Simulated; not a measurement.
Reactions of C3H5NS (`NC1=CSC1`).

Computed with an electronic-structure code on PBE0-D4/def2-TZVP structures; ΔE is electronic, products minus reactants. CCSD(T)/CBS adds triple-zeta CCSD(T) − MP2 to the extrapolated MP2 energy (def2 sets, frozen cores). This one scheme is used for every species, atoms too. Functionals use def2-TZVPP. B3LYP here is the variant with VWN-RPA as its local correlation; programs differ in this. Open shells (•) are unrestricted, without spin–orbit coupling. Spin–orbit coupling would lower the free atoms: a little for C, S. Each species was taken in one conformer, which may not be the lowest.

| reaction | HF/CBS(def2) (kJ/mol) | B3LYP-D4 (kJ/mol) | B2PLYP (kJ/mol) | CCSD/CBS(def2) (kJ/mol) | CCSD(T)/CBS(def2) (kJ/mol) |
| --- | --- | --- | --- | --- | --- |
| `NC1=CSC1` → `CC1=NCS1` | -31 | -29 | -32 | -26 | -29 |
| `NC1=CSC1` → `C#CSCN` | 61 | 66 | 64 | 72 | 72 |
| `NC1=CSC1` → `C=NC(C)=S` | -37 | -35 | -31 | -15 | -18 |
| `NC1=CSC1` → 3 C• + 5 H• + N• + S• | 2727 | 3962 | 3915 | 3867 | 3949 |
| `NC1=CSC1` → `CC1(S)C=N1` | 83 | 87 | 85 | 86 | 85 |

Largest T1 diagnostic: 0.017, for `C=NC(C)=S`.

Wall times of runs on species here (10 atoms): PBE0-D4/def2-TZVPP single point (5 runs), 0.95 to 3.6 s each; PBE0-D4/def2-TZVP vibrational analysis (3 runs), 2.3 to 3.2 min each. They ran on 4 threads of various AMD EPYC and Arm Neoverse processors (where recorded). Some hosts were shared with other jobs. The program was a development build.
